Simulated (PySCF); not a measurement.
# BSiH4 (SMILES B[SiH2]): UPBE0/STO-3G

Aim: the vertical doublet–quartet gap of BSiH4 at UPBE0/STO-3G, from 2 runs. Input form: a Python script.

The results are computed with PySCF 2.14.0.

12 further runs of the same task are left out: 2 that didn't finish, 10 set aside as unsound or not needed.

## 1. The molecule

BSiH4: 6 atoms, total charge 0, spin state doublet. As SMILES, `B[SiH2]`. Geometry: relaxed at GFN2-xTB.

Bond lengths: B1–Si2 1.878 Å, B1–H3 1.178 Å, B1–H4 1.178 Å, Si2–H5 1.473 Å, Si2–H6 1.473 Å. Angles: B1–Si2–H5 129.0°, B1–Si2–H6 128.8°, Si2–B1–H3 121.2°, Si2–B1–H4 121.3°, H5–Si2–H6 102.3°, H3–B1–H4 117.5°.

## 2. The energy at UPBE0/STO-3G

Contents of geometry.xyz:

```xyz
6

B     -0.003690    -1.037180     0.114670
Si     0.004430     0.829590    -0.091960
H     -0.730970    -1.564260     0.876300
H      0.717450    -1.725110    -0.512520
H      0.828120     1.658960    -0.988060
H     -0.815330     1.838000     0.601560
```

Contents of run.py:

```python
# B[SiH2]
from pyscf import gto, dft

mol = gto.M(
    atom='geometry.xyz',
    max_memory=1860,
    basis='sto-3g',
    spin=1,
    verbose=3,
)

mf = dft.UKS(mol)
mf.xc = 'pbe0'
mf.conv_tol = 1e-10
mf.grids.level = 5
mf.kernel()
if not mf.converged:
    mf = mf.newton().run(mf.mo_coeff, mf.mo_occ)

etot = mf.e_tot
print('E = %.10f Eh' % etot)
```

Launch:

```sh
$ OMP_NUM_THREADS=1 python run.py
```

What it wrote:

```text
converged SCF energy = -312.822188368832  <S^2> = 0.75228349  2S+1 = 2.0022822
E = -312.8221883688 Eh
```

It took 4.2 s on 1 thread of Intel Xeon Platinum 8488C (Sapphire Rapids), shared host; peak memory 0.2 GiB.

## 3. The quartet

Contents of run.py:

```python
from pyscf import gto, dft

mol = gto.M(
    atom='''
B     -0.006973    -1.959986     0.216695
Si     0.008371     1.567698    -0.173779
H     -1.381333    -2.956023     1.655967
H      1.355784    -3.259985    -0.968522
H      1.564920     3.134980    -1.867163
H     -1.540750     3.473317     1.136784
''',
    verbose=3,
    spin=3,
    max_memory=1860,
    charge=0,
    basis='sto-3g',
    unit='bohr',
)

ks = dft.UKS(mol)
ks.xc = 'pbe0'
ks.conv_tol = 1e-10
ks.grids.level = 5
ks.kernel()
if not ks.converged:
    ks = ks.newton().run(ks.mo_coeff, ks.mo_occ)

etot = ks.e_tot
print('E(%s) = %.9f' % ('PBE0', etot))
```

Launch:

```sh
$ OMP_NUM_THREADS=1 python run.py
```

What it wrote:

```text
WARN: HOMO 0.0379557358372388 >= LUMO -0.31327137981092

WARN: HOMO 0.0239429713565665 >= LUMO -0.153014077597644

WARN: HOMO -0.00115018138969858 >= LUMO -0.16215476898785

WARN: HOMO 0.000282739000147192 >= LUMO -0.159454700846382

WARN: HOMO -0.000652099147950502 >= LUMO -0.16011904805171

WARN: HOMO -0.000503109403079294 >= LUMO -0.160035441422655

WARN: HOMO -0.000523299555983514 >= LUMO -0.160049478068394

WARN: HOMO -0.000518851441350998 >= LUMO -0.160045974119975

WARN: HOMO -0.000519340194779061 >= LUMO -0.160046675079432

WARN: HOMO -0.000519380917092138 >= LUMO -0.160046430126501

WARN: HOMO -0.000519352309657606 >= LUMO -0.160046441324935

WARN: HOMO -0.000519405365590586 >= LUMO -0.160046494793105

converged SCF energy = -312.566982492816  <S^2> = 3.7543981  2S+1 = 4.0021985
E(PBE0) = -312.566982493
```

Wall time 4.8 s (1 thread of Intel Xeon Platinum 8488C (Sapphire Rapids), shared host); peak memory 0.2 GiB.

## 4. Summary of results

At UPBE0/STO-3G:

| quantity | value |
| --- | --- |
| doublet: total energy | -312.82219 Eh |
| doublet: dipole moment | 1.46 D |
| doublet: HOMO energy (highest over α and β) | -3.70 eV |
| doublet: LUMO energy (lowest over α and β) | 0.09 eV |
| doublet: ⟨S²⟩ | 0.752 |
| quartet: total energy | -312.56698 Eh |
| quartet: dipole moment | 1.79 D |
| quartet: HOMO energy (highest over α and β) | -0.01 eV |
| quartet: ⟨S²⟩ | 3.754 |
| vertical energy of the quartet above the doublet | 6.945 eV |

In words: At this shape the quartet lies 6.94 eV (160 kcal/mol) above the doublet. In a minimal basis such a difference can be off by several eV, whatever the method. Mulliken charges (doublet) run from -0.11 on H6 to +0.42 on Si2; they depend strongly on the basis. Mulliken charges (quartet) run from -0.26 on B1 to +0.43 on Si2; they depend strongly on the basis.
